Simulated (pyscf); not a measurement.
Thermochemistry of product channels of `[PH3]` + `[BH]` [singlet] on the singlet surface, in kJ/mol, from ωB97M-D3(BJ)/def2-TZVP energies (ideal gas, 1 atm, RRHO with modes under 100 cm⁻¹ raised to 100, one conformer, R ln 2 for rigid chiral ones). Structures and frequencies: ωB97X-D3(BJ)/def2-SVP in PySCF.

```
products                             ΔE  ΔH(298 K)  ΔG(600 K)  ΔG(1200 K)
-------------------------------  ------  ---------  ---------  ----------
`[B][PH2]` [singlet] + `[H][H]`   -16.0      -21.6      -21.1       -26.3
`[BH]=[PH]` + `[H][H]`           -231.6     -233.1     -225.8      -222.3
```

These are energies of the channels, which say nothing of barriers.
